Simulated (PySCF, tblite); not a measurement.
# C3H3NS: protonation, part 2 of 2

tblite 0.8.0 and PySCF 2.14.0. Atoms count from 0.

## Step 13: Infrared spectrum with GFN2-xTB

Job settings and geometry (Å):

```
{"job": {"kind": "ir", "xc": "GFN2-xTB", "basis": "xTB"}, "charge": 1, "multiplicity": 1}
C     -0.643448    -0.692805     0.170160
C     -1.027362     0.570025    -0.066264
S      0.372249     1.622642    -0.414841
C      1.428513     0.062714    -0.077683
N      0.715373    -0.912848     0.165934
H     -1.293312    -1.529232     0.372919
H     -2.023617     0.965219    -0.129244
H      2.497651     0.120050    -0.135179
H      0.547865     2.067659     0.854694
```

Output:

```text
mode    cm-1     km/mol
  1     347.4      9.74
  2     443.4     30.21
  3     459.2     44.08
  4     589.4      7.16
  5     598.6     23.67
  6     699.7     33.29
  7     727.3     33.79
  8     791.3      1.13
  9     807.8     61.13
 10     820.1     25.01
 11     871.9      8.92
 12     996.0      0.33
 13    1042.7     15.00
 14    1093.5     23.30
 15    1216.3     18.28
 16    1508.7      0.19
 17    1708.9    181.05
 18    2243.9     30.66
 19    3106.6     43.62
 20    3149.9     83.57
 21    3154.1     13.72
ZPE 157.768  H(298)-E 172.510  G(298)-E 85.211 kJ/mol  S 292.80 J/(mol K)
```

Which atoms move in the most intense modes:

| cm⁻¹ | km/mol | atoms |
| --- | --- | --- |
| 459 | 44.1 | H8 46 %, N4 18 %, C0 11 % |
| 700 | 33.3 | H8 28 %, H6 19 %, C1 15 %, N4 12 % |
| 727 | 33.8 | C1 26 %, H8 24 %, H6 17 %, N4 10 % |
| 808 | 61.1 | H6 26 %, H7 25 %, H8 18 %, C1 15 % |
| 1709 | 181.1 | N4 48 %, C3 46 % |
| 2244 | 30.7 | H8 97 % |
| 3107 | 43.6 | H5 89 % |
| 3150 | 83.6 | H6 68 %, H7 22 % |

## Step 14: Geometry optimisation at PBE0-D3(BJ)/def2-SVP

This step treats C₃H₄NS+, `c1c[sH+]cn1`.

Settings changed since step 13:

```diff
@@ -1,2 +1,2 @@
-{"job": {"kind": "ir", "xc": "GFN2-xTB", "basis": "xTB"}, "charge": 1, "multiplicity": 1}
+{"job": {"xc": "PBE0", "basis": "def2-SVP", "d3": "d3bj", "grid": 1, "kind": "geom"}, "charge": 1, "multiplicity": 1}
 C     -0.643448    -0.692805     0.170160
```

Output:

```text
step   0  E = -568.73142606  max force = 0.017558
step   1  E = -568.73421523  max force = 0.002619
step   2  E = -568.73429063  max force = 0.000507
step   3  E = -568.73429463  max force = 0.000104
optimisation converged
```

Wall time 10 s (1 thread of Arm Neoverse V1, shared host).

Along the way:

| step | energy from step 0 (eV) | largest force component (eV/Å) |
| --- | --- | --- |
| 0 | 0.0000 | 0.9029 |
| 1 | -0.0759 | 0.1347 |
| 2 | -0.0779 | 0.0261 |
| 3 | -0.0781 | 0.0053 |

Close pairs (by a distance rule), those that changed most:

| bond | before (Å) | after (Å) | change (Å) |
| --- | --- | --- | --- |
| S2–C3 | 1.914 | 1.879 | -0.035 |
| C1–S2 | 1.786 | 1.762 | -0.024 |
| C3–H7 | 1.072 | 1.096 | +0.023 |
| C0–N4 | 1.377 | 1.396 | +0.019 |
| C1–H6 | 1.074 | 1.091 | +0.018 |
| C3–N4 | 1.233 | 1.250 | +0.018 |
| C0–H5 | 1.078 | 1.093 | +0.014 |
| S2–H8 | 1.357 | 1.367 | +0.010 |

The final coordinates are the input of the step that follows.

| at the end point | value |
| --- | --- |
| point group (found at 0.08 Å tolerance) | C1 |
| rotational constants (GHz, main isotopes) | 7.798, 5.133, 3.162 |

## Step 15: Harmonic vibrations (C3H4NS+, c1c[sH+]cn1): PBE0-D3(BJ)/def2-SVP

Job settings and geometry (Å):

```
{"job": {"xc": "PBE0", "basis": "def2-SVP", "d3": "d3bj", "grid": 2, "kind": "hessian"}, "charge": 1, "multiplicity": 1}
C     -0.654114    -0.706637     0.162234
C     -1.035665     0.571369    -0.040335
S      0.377648     1.560843    -0.396239
C      1.434595     0.043882    -0.059707
N      0.718927    -0.957031     0.161940
H     -1.344911    -1.536878     0.328037
H     -2.040229     0.993036    -0.105129
H      2.524735     0.137004    -0.116801
H      0.596342     2.163117     0.811459
```

Output:

```text
coarse grid: 8424 points
cycle   1  E = -568.6282683995  dE =  1.146e+00  |g| = 4.028e-01  |ddm| = 3.297e+00
cycle   2  E = -568.5090950435  dE =  1.192e-01  |g| = 8.202e-01  |ddm| = 1.331e+00
cycle   3  E = -568.6736738098  dE = -1.646e-01  |g| = 1.096e-01  |ddm| = 8.754e-01
cycle   4  E = -568.6761522569  dE = -2.478e-03  |g| = 3.733e-02  |ddm| = 1.252e-01
cycle   5  E = -568.6763852629  dE = -2.330e-04  |g| = 2.158e-02  |ddm| = 5.305e-02
cycle   6  E = -568.6765137165  dE = -1.285e-04  |g| = 3.017e-03  |ddm| = 2.301e-02
cycle   7  E = -568.6765162211  dE = -2.505e-06  |g| = 1.237e-03  |ddm| = 5.095e-03
final grid: 77856 points
cycle   8  E = -568.7342869997  dE = -7.937e-06  |g| = 7.949e-03  |ddm| = 2.460e-02
cycle   9  E = -568.7342642814  dE =  2.272e-05  |g| = 1.177e-02  |ddm| = 2.318e-02
cycle  10  E = -568.7343037241  dE = -3.944e-05  |g| = 2.493e-03  |ddm| = 1.557e-02
cycle  11  E = -568.7343052287  dE = -1.505e-06  |g| = 1.974e-04  |ddm| = 2.155e-03
cycle  12  E = -568.7343052392  dE = -1.051e-08  |g| = 6.597e-05  |ddm| = 3.187e-04
cycle  13  E = -568.7343052401  dE = -8.395e-10  |g| = 4.537e-05  |ddm| = 1.049e-04
cycle  14  E = -568.7343052406  dE = -5.307e-10  |g| = 7.446e-06  |ddm| = 4.552e-05
cycle  15  E = -568.7343052406  dE = -1.728e-11  |g| = 2.248e-06  |ddm| = 1.040e-05
converged SCF energy = -568.7343052406

mode    cm-1
  1     352.6
  2     457.9
  3     478.2
  4     620.9
  5     660.7
  6     715.3
  7     763.5
  8     843.0
  9     850.7
 10     867.0
 11     973.2
 12    1049.4
 13    1135.0
 14    1206.5
 15    1309.1
 16    1593.4
 17    1721.7
 18    2593.5
 19    3247.2
 20    3254.4
 21    3281.6
ZPE 167.327  H(298)-E 181.572  G(298)-E 94.994 kJ/mol  S 290.39 J/(mol K)
```

Wall time 81 s (1 thread of Arm Neoverse V1, shared host); peak memory 1.4 GiB.

Zero-point energy 167.33 kJ/mol (xTB gave 157.77).

## Step 16: Single point (C₃H₄NS+, c1c[sH+]cn1): wB97X-D3(BJ)/def2-TZVP

Geometry: PBE0-D3(BJ)/def2-SVP.

Settings changed since step 15:

```diff
@@ -1,2 +1,2 @@
-{"job": {"xc": "PBE0", "basis": "def2-SVP", "d3": "d3bj", "grid": 2, "kind": "hessian"}, "charge": 1, "multiplicity": 1}
+{"job": {"kind": "sp", "xc": "wB97X", "basis": "def2-TZVP", "d3": "d3bj", "grid": 2}, "charge": 1, "multiplicity": 1}
 C     -0.654114    -0.706637     0.162234
```

Output:

```text
coarse grid: 8424 points
cycle   1  E = -569.4074979293  dE =  1.385e+00  |g| = 5.117e-01  |ddm| = 2.410e+00
cycle   2  E = -569.4281966918  dE = -2.070e-02  |g| = 5.382e-01  |ddm| = 7.326e-01
cycle   3  E = -569.4864517372  dE = -5.826e-02  |g| = 1.004e-01  |ddm| = 3.301e-01
cycle   4  E = -569.4886880047  dE = -2.236e-03  |g| = 3.397e-02  |ddm| = 8.251e-02
cycle   5  E = -569.4890492947  dE = -3.613e-04  |g| = 8.682e-03  |ddm| = 4.279e-02
cycle   6  E = -569.4890877639  dE = -3.847e-05  |g| = 4.574e-03  |ddm| = 1.325e-02
cycle   7  E = -569.4890984257  dE = -1.066e-05  |g| = 1.635e-03  |ddm| = 7.215e-03
cycle   8  E = -569.4891001989  dE = -1.773e-06  |g| = 5.372e-04  |ddm| = 3.486e-03
final grid: 77856 points
cycle   9  E = -569.4803035264  dE = -2.970e-05  |g| = 2.683e-03  |ddm| = 2.679e-02
cycle  10  E = -569.4803044322  dE = -9.059e-07  |g| = 2.016e-03  |ddm| = 3.662e-03
cycle  11  E = -569.4803052880  dE = -8.558e-07  |g| = 2.691e-04  |ddm| = 1.595e-03
cycle  12  E = -569.4803053065  dE = -1.855e-08  |g| = 2.467e-04  |ddm| = 4.076e-04
cycle  13  E = -569.4803053207  dE = -1.414e-08  |g| = 3.472e-05  |ddm| = 1.421e-04
cycle  14  E = -569.4803053219  dE = -1.239e-09  |g| = 1.466e-05  |ddm| = 9.253e-05
converged SCF energy = -569.4803053219
```

It took 7.3 s on 1 thread of Arm Neoverse V1, shared host; peak memory 0.65 GiB.

## Step 17: Protonation: wB97X-D3(BJ)/def2-TZVP

This step combines the energies above: geometries from PBE0-D3(BJ)/def2-SVP, zero-point and thermal terms from PBE0-D3(BJ)/def2-SVP.

Job settings and geometry (Å):

```
{"job": {"kind": "pa", "geom": {"xc": "PBE0", "basis": "def2-SVP", "d3": "d3bj", "grid": 1}, "hess": 1, "level": {"xc": "wB97X", "basis": "def2-TZVP", "d3": "d3bj"}}, "charge": 0, "multiplicity": 1}
C     -0.629199    -0.740094     0.171462
C     -0.993183     0.558223    -0.067156
S      0.410523     1.511171    -0.324452
C      1.377538     0.094924    -0.091669
N      0.712121    -0.990180     0.154854
H     -1.329999    -1.553892     0.366780
H     -1.992397     0.988872    -0.102987
H      2.466946     0.149358    -0.155900
```

Output (the driver's rows laid out field by field):

```text
protonation site by site, wB97X-D3(BJ)/def2-TZVP // PBE0-D3(BJ)/def2-SVP

row 1
  formula                 C3H4NS
  charge                  1
  multiplicity            1
  smiles                  c1c[s+]c[nH]1
  kept                    yes
  pieces                  1
  point_group             Cs
  atom                    4
  element                 N
  electronic              945.6
  enthalpy                916.16
  free_energy             884.11
  share_gas               1.0

row 2
  formula                 C3H4NS
  charge                  1
  multiplicity            1
  smiles                  c1c[sH+]cn1
  kept                    yes
  pieces                  1
  point_group             C1
  atom                    2
  element                 S
  electronic              714.38
  enthalpy                698.15
  free_energy             668.47
  share_gas               1.665e-38
```

It took 4.6 min on 1 thread of Arm Neoverse V1, shared host; peak memory 0.65 GiB.

Energy given off on adding a proton (kJ/mol, gas phase, 298 K for the thermal columns):

| site | product | electronic | enthalpy | free energy |
| --- | --- | --- | --- | --- |
| N4 | c1c[s+]c[nH]1 | 945.6 | 916.2 | 884.1 |
| S2 | c1c[sH+]cn1 | 714.4 | 698.1 | 668.5 |

## Step 18: Results

What follows sums up all 2 parts.

| quantity | value |
| --- | --- |
| strongest single infrared mode (GFN2-xTB) | 1524 cm⁻¹, 121 km/mol |
| zero-point energy (GFN2-xTB) | 33.6 kcal/mol |
| point group | Cs |
| rotational constants (main isotopes) | 8.56, 5.50, 3.35 GHz |
| surface potential, least and greatest | -1.62 V and 1.36 V |
| proton affinity (−ΔH), N4 (wB97X-D3(BJ)/def2-TZVP) | 916.2 kJ/mol |
| proton affinity (−ΔH), S2 (wB97X-D3(BJ)/def2-TZVP) | 698.1 kJ/mol |

All 18 modes are real, so the xTB geometry is a minimum. The strongest single mode, at 1524 cm⁻¹, moves mainly N4 and C3. Unscaled tight-binding wavenumbers are off by several per cent, some by more. Its intensities can rank the bands wrongly. The optimisation took 2 steps and gained 0.039 eV; among the close pairs (by a distance rule), C3–H7 changed most, from 1.071 to 1.093 Å (PBE0/def2-SVP). At wB97X-D3(BJ)/def2-TZVP the proton affinity (−ΔH) runs from 698.1 kJ/mol (S2) to 916.2 kJ/mol (N4).
